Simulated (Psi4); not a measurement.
**wB97M-V/def2-SVPD run of CH3BO (B(CO)H3)**

What is the vertical electron affinity of CH3BO (B(CO)H3) at wB97M-V/def2-SVPD? 

The calculation is run with Psi4 1.11.

### 1 The molecule

CH3BO: 6 atoms, total charge 0, spin state singlet. SMILES: `[H]B([H])([H])<-[C-]#[O+]`. The coordinates come from a GFN2-xTB relaxation.

Bond lengths: B1–C2 1.474 Å, C2–O3 1.142 Å, B1–H4 1.187 Å, B1–H5 1.186 Å, B1–H6 1.187 Å. Angles: B1–C2–O3 178.9°, C2–B1–H4 105.5°, C2–B1–H5 107.4°, C2–B1–H6 105.7°, H4–B1–H5 112.6°, H4–B1–H6 112.5°, H5–B1–H6 112.6°.

### 2 A single-point energy at wB97M-V/def2-SVPD

calc.dat reads:

```
memory 1600 MB

molecule m {
  0 1
  B     -0.013250     0.005270    -0.516110
  C      0.011910     0.007900     0.957520
  O      0.044170    -0.008430     2.099160
  H      1.125420     0.004210    -0.852220
  H     -0.589380     0.982500    -0.862300
  H     -0.578870    -0.991440    -0.826050
  units angstrom
  symmetry c1
  no_reorient
  no_com
}

set globals {
  basis                def2-SVPD
  puream               true
  e_convergence        1e-09
  d_convergence        1e-08
  scf_type             pk
  dft_radial_points    99
  dft_spherical_points 590
}

energy('wb97m-v')
print_variables()
```

Command:

```
psi4 -n 1 calc.dat calc.out
```

calc.out:

```text
[...]
  Running in c1 symmetry.
[...]
  Nuclear repulsion =   57.076153612729442
[...]
  Multiplicity = 1
[...]
  Nalpha       = 11
  Nbeta        = 11
[...]
    Number of basis functions: 87
[...]
   @RKS iter   1:  -139.71925911954023   -6.49760e-01   4.62354e-03 ADIIS/DIIS
[...]
   @RKS iter  10:  -139.80215075611449   -8.44125e-12   5.60229e-09 DIIS
[...]
    Orbital Energies [Eh]
    ---------------------
    Doubly Occupied:
       1A    -19.485986     2A    -10.539103     3A     -6.867897
       4A     -1.310147     5A     -0.782867     6A     -0.682684
       7A     -0.623517     8A     -0.623369     9A     -0.508395
      10A     -0.437081    11A     -0.436654
[...]
  @RKS Final Energy:  -139.80215075611449
   => Energetics <=
    Nuclear Repulsion Energy =             57.0761536127294420
    One-Electron Energy =                -300.7821324137129864
    Two-Electron Energy =                 117.2564790222064062
    DFT Exchange-Correlation Energy =     -13.4425616140298150
    Empirical Dispersion Energy =           0.0000000000000000
    VV10 Nonlocal Energy =                  0.0899106366924445
    Total Energy =                       -139.8021507561144858
[...]
 Multipole Moments:
 ------------------------------------------------------------------------------------
     Multipole            Electronic (a.u.)      Nuclear  (a.u.)        Total (a.u.)
 ------------------------------------------------------------------------------------
 L = 1.  Multiply by 2.5417464519 to convert [e a0] to [Debye]
 Dipole X            :         -0.5907327            0.5966621            0.0059295
 Dipole Y            :          0.0017603            0.0029858            0.0047460
 Dipole Z            :        -32.4122662           32.9138891            0.5016228
 Magnitude           :                                                    0.5016803
[...]
```

It took 51 s on 1 thread of AMD EPYC 9R45 (Zen 5), shared host; peak memory 1.1 GiB.

### 3 The doublet anion, same level

ch3bo.inp reads:

```
memory 1600 MB

molecule {
  -1 2
  B     -0.02503887     0.00995886    -0.97530655
  C      0.02250664     0.01492884     1.80945056
  O      0.08346920    -0.01593039     3.96683749
  H      2.12673558     0.00795575    -1.61046240
  H     -1.11376678     1.85665592    -1.62951084
  H     -1.09390576    -1.87355007    -1.56100827
  units au
  symmetry c1
  no_reorient
  no_com
}

set basis def2-SVPD
set reference uks
set puream true
set e_convergence 1e-09
set d_convergence 1e-08
set scf_type pk
set dft_radial_points 99
set dft_spherical_points 590
set maxiter 200

E, wfn = energy('wb97m-v', return_wfn=True)
print_variables()
```

Command:

```
psi4 ch3bo.inp ch3bo.out -n 1
```

ch3bo.out:

```text
[...]
  Running in c1 symmetry.
[...]
  Nuclear repulsion =   57.076153653543244
[...]
  Multiplicity = 2
[...]
  Nalpha       = 12
  Nbeta        = 11
[...]
    Number of basis functions: 87
[...]
   @UKS iter   1:  -139.59967006658343   -5.30171e-01   6.06904e-03 DIIS/ADIIS
[...]
   @UKS iter  25:  -139.76854224807806   -5.05622e-11   6.64062e-09 DIIS
[...]
   @S^2 Observed:                7.529817757E-01
[...]
    Orbital Energies [Eh]
    ---------------------
    Alpha Occupied:
       1A    -19.167792     2A    -10.181838     3A     -6.633285
       4A     -1.005701     5A     -0.510083     6A     -0.402444
       7A     -0.348748     8A     -0.335003     9A     -0.266008
      10A     -0.209815    11A     -0.205263    12A      0.040960
    Alpha Virtual:
      13A      0.192636    14A      0.231842    15A      0.278877
      16A      0.285089    17A      0.289023    18A      0.290697
      19A      0.318863    20A      0.320309    21A      0.366261
      22A      0.371468    23A      0.375602    24A      0.429646
      25A      0.432386    26A      0.441028    27A      0.483783
[...]
  @UKS Final Energy:  -139.76854224807806
   => Energetics <=
    Nuclear Repulsion Energy =             57.0761536535432441
    One-Electron Energy =                -306.8787171527163196
    Two-Electron Energy =                 123.5511537817052954
    DFT Exchange-Correlation Energy =     -13.6097138874560546
    Empirical Dispersion Energy =           0.0000000000000000
    VV10 Nonlocal Energy =                  0.0925813568457567
    Total Energy =                       -139.7685422480780630
[...]
 Multipole Moments:
 ------------------------------------------------------------------------------------
     Multipole            Electronic (a.u.)      Nuclear  (a.u.)        Total (a.u.)
 ------------------------------------------------------------------------------------
 L = 1.  Multiply by 2.5417464519 to convert [e a0] to [Debye]
 Dipole X            :         -0.5689103            0.5966621            0.0277518
 Dipole Y            :         -0.0512475            0.0029858           -0.0482617
 Dipole Z            :        -33.3359418           32.9138890           -0.4220527
 Magnitude           :                                                    0.4257087
[...]
```

It took 2.6 min on 1 thread of AMD EPYC 9R45 (Zen 5), shared host; peak memory 1.1 GiB.

### 4 Summary of results

At wB97M-V/def2-SVPD:

```
                                         quantity          value
                      singlet CH3BO: total energy  -139.80215 Eh
                     singlet CH3BO: dipole moment         1.28 D
                       singlet CH3BO: HOMO energy      -11.88 eV
                       singlet CH3BO: LUMO energy        0.69 eV
                     singlet CH3BO: HOMO–LUMO gap       12.57 eV
                      doublet anion: total energy  -139.76854 Eh
doublet anion: HOMO energy (highest over α and β)        1.11 eV
 doublet anion: LUMO energy (lowest over α and β)        5.10 eV
                              doublet anion: ⟨S²⟩          0.753
vertical electron affinity (to the doublet anion)      -0.915 eV
```

**Reading.** The anion lies 0.91 eV (21.1 kcal/mol) above the neutral: the electron isn't bound at this level, and such a value depends on the basis. The HOMO (doublet anion) lies at positive energy, 1.11 eV; only total energies tell whether the electron is bound.
